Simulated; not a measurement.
in.yaml

```yaml
crystal:
  periodic: [false, false, false]
  atoms:
    - {symbol: Al, position_ang: [0.000000, 0.000000, 0.000000]}
    - {symbol: Al, position_ang: [0.000000, 0.000000, 2.546200]}
basis:
  gaussian: {orbitals: STO-3G}
total_charge: -1
magnetization: {spin_polarized: false, initial_magnetization: 1}
correlation: {active_space: {window: {electrons: 4, orbitals: 3}}}
```

```sh
$ dft run in.yaml --threads 1 --pin off --events-out ev --progress --plain --max-ram 2393MiB
```

Problem. One thing in this input was set wrong on purpose, beside settings that are merely unusual. What is the gravest fault, and what does the program do?

Solution. Impossible active window. How the run ends: stopped by an error.
```
185 factors; integrals over basis functions are off by at most 1.3e-4 eV
mean field evaluation 1: about -12991.3359 eV, gradient 5.0e0 eV
mean field evaluation 2: about -12991.3382 eV, gradient 5.0e0 eV
mean field evaluation 4: about -12991.5000 eV, gradient 1.9e-2 eV
mean field evaluation 8: about -12991.5000 eV, gradient 2.1e-6 eV
mean field evaluation 16: about -12991.5091 eV, gradient 1.1e-6 eV
mean field evaluation 32: about -12989.5840 eV, gradient 1.0e1 eV
mean field evaluation 64: about -12990.0351 eV, gradient 2.9e-3 eV
mean field -12991.50913568 eV, -477.4291547751 hartree, gradient 1.1e-6 eV, S^2 0.750000; 10 other end points of the search recorded, 0 dependent functions left out
reference -12991.50913568 eV, -477.4291547751 hartree; 14, 13 occupied and 4, 5 virtual orbitals, 185 factors
Error: 4 electrons in 3 orbitals form no window around the highest filled level of the reference
```

The run behind this (2 atoms in its input) lasted 0.3 s of wall time on one thread of AMD EPYC 7R43. The host was shared, and the program was a development build.
